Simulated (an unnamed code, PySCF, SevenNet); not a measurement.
**How the bulk modulus of zinc-blende AlN (metastable phase) moves with the method**

No measured value is used here.

```json
[
 {"level (code)": "SevenNet-0 (SevenNet)", "value (GPa)": "201", "cell (Å³/atom)": "10.65"},
 {"level (code)": "LDA (unnamed code)", "value (GPa)": "210", "cell (Å³/atom)": "10.24"},
 {"level (code)": "PBE (unnamed code)", "value (GPa)": "?", "cell (Å³/atom)": "10.67"},
 {"level (code)": "PBEsol (unnamed code)", "value (GPa)": "200", "cell (Å³/atom)": "10.49"},
 {"level (code)": "PBE-D4 (unnamed code)", "value (GPa)": "201", "cell (Å³/atom)": "10.43"},
 {"level (code)": "r²SCAN (unnamed code)", "value (GPa)": "210", "cell (Å³/atom)": "10.43"},
 {"level (code)": "r²SCAN+rVV10 (unnamed code)", "value (GPa)": "212", "cell (Å³/atom)": "10.39"},
 {"level (code)": "PBE0 (unnamed code)", "value (GPa)": "212", "cell (Å³/atom)": "10.39"},
 {"level (code)": "Hartree–Fock (PySCF)", "value (GPa)": "?", "cell (Å³/atom)": "10.21"},
 {"level (code)": "MP2 (PySCF)", "value (GPa)": "203 ± 6", "cell (Å³/atom)": "10.39"}
]
```

**Question.** Complete the blanks.

**Answer.** 
- PBE (unnamed code), value (GPa): 193
- Hartree–Fock (PySCF), value (GPa): 230 ± 7

A ± on a computed value is a rough bar: the spread of its extrapolation, a floor set from checks against published values, or a statistical error. Each level is taken at its own relaxed cell. Cutoffs and k meshes differ between the levels. The unnamed code's density-functional and Hartree–Fock values are scalar-relativistic unless marked +SOC, with PAW data made under PBE.

Machine-learned potentials (SevenNet-0) are trained on DFT data, which may include these solids.
